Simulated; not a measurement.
Input file:

```yaml
crystal:
  periodic: [false, false, false]
  atoms:
    - {symbol: B, position_ang: [0.000000, 0.000000, 0.000000]}
    - {symbol: P, position_ang: [0.000000, 0.000000, 2.843000]}
basis:
  gaussian: {orbitals: def2-SVP, point_charges: [{charge: 1.00, position_ang: [4.606, 0.275, 0.843]}]}
magnetization: {spin_polarized: false, initial_magnetization: 2}
correlation: {method: sc_nevpt2, electrons: outside_noble_gas}
scf: {lower_state_search: off}
```

```sh
$ dft run in.yaml --threads 1 --pin off --events-out ev --progress --plain --max-ram 2393MiB
```

Problem. One thing in this input was set wrong on purpose, beside settings that are merely unusual. What is the gravest fault, and what does the program do?

Solution. Method needs an active space. How the run ends: refused.
```
Error: this correlation method needs an active space: name one as the reference
```

Timing: the CCSD(T)/def2-SVP run behind this (2 atoms in its input) lasted 0.03 s of wall time on one thread of Intel Xeon at 2.8 GHz. The host was shared with other jobs. The program was a development build.
